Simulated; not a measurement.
The first iterations of a band of C₂H₇NS (11 atoms, charge 0, multiplicity 1).

Computed with RKS CAM-B3LYP-D4/def2-SVP.

```yaml
movable_images: 7
climbing_image: yes
spring: 5.0 eV/Å²
optimiser: quadratic models (default)
start_path: through a guess of the saddle point
force_threshold: 0.05 eV/Å
iteration_limit: 60
end_points: relaxed
```

Image 0:

```xyz
11
Properties=species:S:1:pos:R:3
C -0.595 1.464 0.112
N -0.463 0.090 0.537
C 0.571 -0.643 -0.136
S 0.734 -2.273 0.678
H -1.421 1.944 0.657
H -0.782 1.593 -0.975
H 0.324 2.023 0.354
H -1.347 -0.410 0.472
H 1.515 -0.083 -0.042
H 0.395 -0.806 -1.220
H 1.133 -2.954 -0.415
```

Image 8:

```xyz
11
Properties=species:S:1:pos:R:3
C -0.806 1.638 -0.191
N -0.535 0.255 0.353
C 0.704 -0.457 -0.078
S 0.958 -2.081 0.698
H -0.536 0.303 1.376
H -0.801 1.504 -1.290
H 0.099 2.217 0.073
H -1.344 -0.330 0.130
H 1.550 0.180 0.207
H 0.678 -0.520 -1.172
H 0.099 -2.766 -0.086
```

| iteration | highest image above the first end (eV) | largest band force component (eV/Å) |
| --- | --- | --- |
| 1 | 9.733 | 31.583 |
| 2 | 4.289 | 7.740 |
| 3 | 3.792 | 4.129 |
| 4 | 3.575 | 1.707 |
| 5 | 3.318 | 1.467 |

Does the band converge within its limit, and where does its top end?

The forces met the threshold. It ended after 16 iterations with the highest image 3.592 eV above the first end. A structure lower than the first end lies on the path between it and the top, so the climb from that side starts below the end, which may itself be a saddle point or a shallow side well. Neighbouring images differ by up to 1.8 eV, so the band resolves the path poorly. A vibrational analysis at the climbing image gives one clearly imaginary mode, 1509i cm⁻¹: a first-order saddle point. The orbitals stay closed-shell, which can raise the energy where a bond breaks towards radicals; this wasn't checked here.

Run time: 3.2 min on 2 threads of Intel(R) Xeon(R) Platinum 8488C (Sapphire Rapids), with other jobs on the host, peak memory 0.25 GiB.
